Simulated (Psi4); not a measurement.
Dimer: C2H2 (SMILES C#C) (first 4 atoms) with C2H2 (SMILES C#C); geometry from B3LYP-D3(BJ)/def2-TZVP, rigid monomers moved along the line of their centres of mass till H4···C6 is 3.76 Å.
(charge 0, multiplicity 1):
```tsv
atom	x (Å)	y (Å)	z (Å)
C	0.0274	-0.0638	-1.1616
C	-0.0176	0.0086	0.0329
H	0.0669	-0.1278	-2.2216
H	-0.0559	0.0714	1.0955
C	-0.3603	0.5232	4.8870
C	0.3437	-0.4414	4.8028
H	-0.9848	1.3799	4.9657
H	0.9684	-1.2984	4.7277
```

Method: SAPT0/jun-cc-pV(D+d)Z (Psi4).

Question: Give the four SAPT terms and the total, and say what mostly holds the pair together.

Answer: electrostatics -0.55, exchange 0.07, induction -0.04, dispersion -0.19, total -0.70 kcal/mol; the largest attraction is electrostatics.
